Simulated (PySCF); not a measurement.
The group X on allenyl-X is varied. Gas-phase values, no solvent. One relaxed conformer stands for each flexible species; it need not be the lowest. Strings in code marks are SMILES.

These are ωB97X-D3(BJ)/def2-TZVP // PBE0-D3(BJ)/def2-TZVP (PySCF 2.14.0) values and carry that method's errors. 

```tsv
species	HOMO–LUMO gap (eV)	HOMO (eV)
X = methyl (`C(=C=C)C`)	12.11	-9.61
X = chloro (`C=C=CCl`)	11.21	-9.73
X = methoxy (`C=C=COC`)	10.93	-8.89
X = amino	10.60	-8.38
X = formyl (`C=C=CC=O`)	10.58	-10.03
X = methylthio (`C=C=CSC`)	10.35	-8.37
X = ethynyl (`C#CC=C=C`)	10.66	-9.31
X = selanyl (`C=C=C[SeH]`)	10.14	-8.59
```
